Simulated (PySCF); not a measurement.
Cards and structures have been mixed up. Pair them.

Structures:
1. `O=C1[CH]CC1` [radical]
2. `ClC(C)=C=S`
3. `ClCC1CC1`

Card P (geometry PBE0-D3(BJ)/def2-SVP):
* Rotational constants A, B, C: 5.826, 1.711, 1.334 GHz
* Point group: Cs
* Dipole moment (PBE0-D3(BJ)/def2-SVP): 1.53 D

Card Q (geometry PBE0-D3(BJ)/def2-SVP):
- Rotational constants A, B, C: 11.734, 2.054, 1.890 GHz
- Static isotropic polarisability (B3LYP/def2-SVPD): 62.3 au
- Point group: C1
- Lowest singlet excitation (TDDFT B3LYP/def2-SVPD): 7.11 eV (174 nm, f = 0.010)
- HOMO energy (B3LYP/def2-SVPD): -8.00 eV

Card R (geometry PBE0-D3(BJ)/def2-SVP):
* Rotational constants A, B, C: 12.251, 4.890, 3.657 GHz
* Point group: Cs
* Isotropic g value (unrestricted B3LYP/IGLO-III on C O, pcH-1 on H, mean-field spin–orbit): 2.00458
* Dipole moment (PBE0-D3(BJ)/def2-SVP): 3.22 D
* Largest isotropic hyperfine couplings (means over sets of like nuclei) (unrestricted B3LYP/IGLO-III on C O, pcH-1 on H): 1H +108.4 (×2), 13C +70.0, 1H -50.8, 13C -35.4, 13C -27.7 MHz

Each SMILES stands for a single optimised conformer of the isolated species, non-relativistic unless stated. Electronic properties by PySCF. Hyperfine couplings of like nuclei are means over topologically equivalent atoms, whose single values can differ widely in one geometry.

Which card belongs to which structure?

P = 2, Q = 3, R = 1. What ties each card to its structure:
- 1 (card R), C4H5O, monoisotopic mass 69.0 u, 5 heavy atoms: an asymmetric top with C = 3.657 GHz, the highest such constant on the cards; dipole 3.22 D; an open shell with its largest isotropic coupling to 1H.
- 2 (card P), C3H3ClS, monoisotopic mass 106.0 u, 5 heavy atoms: an asymmetric top with C = 1.334 GHz, the lowest such constant on the cards; dipole 1.53 D.
- 3 (card Q), C4H7Cl, monoisotopic mass 90.0 u, 5 heavy atoms: point group C1; an asymmetric top with C = 1.890 GHz; polarisability 62.3 au for 48 electrons.

Time and hardware: 5 timed runs behind this (inputs of 8 to 12 atoms) needed 13 to 93 s of wall time each (median 40 s), on one thread (processor not recorded). Of these: PBE0-D3(BJ)/def2-SVP geometry optimisation (3 runs, 8 to 12 atoms), 13 to 45 s each; TDDFT B3LYP/def2-SVPD (12 atoms), 93 s. This isn't a like-for-like benchmark.
